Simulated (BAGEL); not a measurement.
# C2HClO (chloroketene): HF/3-21G (density fitting with qzvpp-jkfit)

What is the energy change on altering one bond length of C2HClO (chloroketene) at HF/3-21G (density fitting with qzvpp-jkfit)? 

Program for the calculation: BAGEL 1.2.2.

2 further runs of the same task are left out: 1 that didn't finish, 1 set aside as unsound or not needed.

## 1. The structure to begin with

C2HClO: 5 atoms, total charge 0, spin state singlet. As SMILES, `O=C=CCl`. The coordinates come from a GFN2-xTB relaxation.

Bond lengths: O1–C2 1.160 Å, C2–C3 1.296 Å, C3–Cl4 1.746 Å, C3–H5 1.073 Å. Angles: O1–C2–C3 179.7°, C2–C3–Cl4 120.4°, C2–C3–H5 123.6°, Cl4–C3–H5 116.0°.

## 2. A single-point energy at HF/3-21G (density fitting with qzvpp-jkfit)

job.json reads:

```json
{ "bagel": [

{
  "title": "molecule",
  "basis": "3-21g",
  "df_basis": "qzvpp-jkfit",
  "angstrom": true,
  "geometry": [
    { "atom": "O", "xyz": [    0.212570,   -1.434900,    1.384340 ] },
    { "atom": "C", "xyz": [    0.154580,   -0.588670,    0.593030 ] },
    { "atom": "C", "xyz": [    0.096510,    0.357620,   -0.290870 ] },
    { "atom": "Cl", "xyz": [   -1.395610,    0.686590,   -1.135730 ] },
    { "atom": "H", "xyz": [    0.931950,    0.979370,   -0.550760 ] }
  ]
},
{ "title": "hf" },
{ "title": "print", "file": "orbitals.molden", "orbitals": true }

]}
```

Run with:

```console
$ BAGEL_NUM_THREADS=1 BAGEL job.json > job.out
```

The program printed:

```text
* using 1 threads per process

  ===============================================================
  ===============================================================

  *** Geometry ***

  { "atom" : "O", "xyz" : [      0.401699,     -2.711568,      2.616023 ] },
  { "atom" : "C", "xyz" : [      0.292114,     -1.112425,      1.120664 ] },
  { "atom" : "C", "xyz" : [      0.182377,      0.675804,     -0.549665 ] },
  { "atom" : "Cl", "xyz" : [     -2.637321,      1.297467,     -2.146219 ] },
  { "atom" : "H", "xyz" : [      1.761130,      1.850741,     -1.040786 ] },

  Number of auxiliary basis functions:      373

  Since a DF basis is specified, we compute 2- and 3-index integrals:
    o Being stored without compression. Storage requirement is 0.005 GB

  Number of basis functions:       42
  Number of electrons      :       38

    * METHOD: MOLECULE                             0.09

  *** RHF ***

  === Nuclear Repulsion ===
   127.3874682647

      * DIIS with orbital gradients will be used.

  === RHF iteration (3-21g) ===
      0       -607.47341998          0.02530899           0.02
      1       -607.51050016          0.02331553           0.02
      2       -607.56901384          0.00211506           0.02
      3       -607.57023594          0.00076776           0.02
      4       -607.57042760          0.00037001           0.02
      5       -607.57049859          0.00010699           0.02
      6       -607.57050546          0.00003472           0.02
      7       -607.57050597          0.00001004           0.02
      8       -607.57050601          0.00000393           0.02
      9       -607.57050601          0.00000189           0.02
     10       -607.57050601          0.00000048           0.02
     11       -607.57050601          0.00000018           0.02
     12       -607.57050601          0.00000007           0.02
     13       -607.57050601          0.00000002           0.02
     14       -607.57050601          0.00000001           0.02
     15       -607.57050601          0.00000001           0.02
    * SCF iteration converged.

    * Permanent dipole moment:
           (   -0.533626,    -0.283341,     0.061493) a.u.

    * METHOD: HF                                   0.35

    * METHOD: PRINT                                0.00

  ===============================================================
```

Run time: 0.58 s. Hardware: 1 thread of Arm Neoverse V1, shared host; peak memory 0.083 GiB.

## 3. The distorted shape

calc.json reads:

```json
{ "bagel" : [

{
  "title" : "molecule",
  "basis" : "3-21g",
  "df_basis" : "qzvpp-jkfit",
  "angstrom" : true,
  "geometry" : [
    { "atom" : "O", "xyz" : [    0.259024,   -2.191897,    2.091428 ] },
    { "atom" : "C", "xyz" : [    0.201034,   -1.345667,    1.300118 ] },
    { "atom" : "C", "xyz" : [    0.096510,    0.357620,   -0.290870 ] },
    { "atom" : "Cl", "xyz" : [   -1.395610,    0.686590,   -1.135730 ] },
    { "atom" : "H", "xyz" : [    0.931950,    0.979370,   -0.550760 ] }
  ]
},
{ "title" : "hf" },
{ "title" : "print", "file" : "orbitals.molden", "orbitals" : true }

]}
```

Run with:

```console
$ BAGEL_NUM_THREADS=1 BAGEL calc.json > calc.out
```

The program printed:

```text
* using 1 threads per process

  ===============================================================
  ===============================================================

  *** Geometry ***

  { "atom" : "O", "xyz" : [      0.489484,     -4.142085,      3.952226 ] },
  { "atom" : "C", "xyz" : [      0.379899,     -2.542942,      2.456867 ] },
  { "atom" : "C", "xyz" : [      0.182377,      0.675804,     -0.549665 ] },
  { "atom" : "Cl", "xyz" : [     -2.637321,      1.297467,     -2.146219 ] },
  { "atom" : "H", "xyz" : [      1.761130,      1.850741,     -1.040786 ] },

  Number of auxiliary basis functions:      373

  Since a DF basis is specified, we compute 2- and 3-index integrals:
    o Being stored without compression. Storage requirement is 0.005 GB

  Number of basis functions:       42
  Number of electrons      :       38

    * METHOD: MOLECULE                             0.09

  *** RHF ***

  === Nuclear Repulsion ===
   107.7185916013

      * DIIS with orbital gradients will be used.

  === RHF iteration (3-21g) ===
      0       -607.31092336          0.02615027           0.02
      1       -607.33522761          0.02691035           0.02
      2       -607.40898670          0.00159080           0.02
      3       -607.41042943          0.00068481           0.02
      4       -607.41074120          0.00034682           0.02
      5       -607.41085934          0.00010498           0.02
      6       -607.41087186          0.00002485           0.02
      7       -607.41087238          0.00000930           0.02
      8       -607.41087243          0.00000597           0.02
      9       -607.41087244          0.00000185           0.02
     10       -607.41087244          0.00000090           0.02
     11       -607.41087244          0.00000050           0.02
     12       -607.41087244          0.00000035           0.02
     13       -607.41087244          0.00000029           0.02
     14       -607.41087244          0.00000018           0.02
     15       -607.41087245          0.00000010           0.02
     16       -607.41087245          0.00000006           0.02
     17       -607.41087245          0.00000003           0.02
     18       -607.41087245          0.00000001           0.02
     19       -607.41087245          0.00000001           0.02
    * SCF iteration converged.

    * Permanent dipole moment:
           (   -0.575665,    -0.704461,     0.429519) a.u.

    * METHOD: HF                                   0.42

    * METHOD: PRINT                                0.00

  ===============================================================
```

Wall time 0.64 s (1 thread of Arm Neoverse V1, shared host); peak memory 0.083 GiB.

## 4. Results

At HF/3-21G (density fitting with qzvpp-jkfit):

| quantity | value |
| --- | --- |
| first shape: total energy | -607.57051 Eh |
| first shape: dipole moment | 1.54 D |
| first shape: HOMO energy | -9.91 eV |
| first shape: LUMO energy | 2.19 eV |
| first shape: HOMO–LUMO gap | 12.10 eV |
| distorted shape: total energy | -607.41087 Eh |
| distorted shape: dipole moment | 2.56 D |
| distorted shape: HOMO energy | -8.85 eV |
| distorted shape: LUMO energy | 1.16 eV |
| distorted shape: HOMO–LUMO gap | 10.02 eV |
| energy change with the C2–C3 bond stretched from 1.296 to 2.333 Å | 4.344 eV |

What this shows: One bond (distorted shape) is far stretched, which a spin-restricted single reference describes badly; a broken-symmetry solution may lie lower. With the C2–C3 bond stretched from 1.296 to 2.333 Å the energy rises by 4.34 eV (419 kJ/mol). The first shape isn't relaxed at this level, so the change isn't measured from a minimum. 
